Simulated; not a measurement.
in.yaml

```yaml
crystal:
  periodic: [false, false, false]
  atoms:
    - {symbol: Si, position_ang: [0.000000, -0.123655, 0.000000]}
    - {symbol: H, position_ang: [0.000000, 1.722781, -1.885721]}
    - {symbol: H, position_ang: [0.000000, 1.722781, 1.885721]}
basis:
  gaussian: {orbitals: def2-SVP}
correlation: {active_space: {ras: {orbitals: [3, 0, 20], electrons: 26, max_holes: 2, max_particles: 2}, fixed_orbitals: true}}
scf: {lower_state_search: off}
output: {forces: true}
```

```sh
$ dft run in.yaml --threads 1 --pin off --events-out ev --progress --plain --max-ram 2393MiB
```

Problem. One thing in this input was set wrong on purpose, beside settings that are merely unusual. What is the gravest fault, and what does the program do?

Solution. Electron count of the space is wrong. How the run ends: stopped by an error.
```
these checks for a lower state are left out or cut short: starts, cluster_reference, orbital_swaps, neighbouring_geometries, increment
272 factors; integrals over basis functions are off by at most 3.3e-4 eV
mean field evaluation 1: about -7880.8353 eV, gradient 1.5e1 eV
mean field evaluation 2: about -7880.8357 eV, gradient 1.5e1 eV
mean field evaluation 4: about -7883.0525 eV, gradient 1.2e0 eV
mean field evaluation 8: about -7883.0669 eV, gradient 1.0e-3 eV
mean field -7883.06687659 eV, -289.6973643800 hartree, gradient 1.3e-6 eV, S^2 0.000000; 0 other end points of the search recorded, 0 dependent functions left out
reference -7883.06687659 eV, -289.6973643800 hartree; 8, 8 occupied and 20, 20 virtual orbitals, 272 factors
Error: 26 electrons in 23 orbitals form no window around the highest filled level of the reference
```

The run behind this (3 atoms in its input) lasted 0.09 s of wall time on one thread of Arm Neoverse V1. The host was shared with other jobs. The program was a development build.
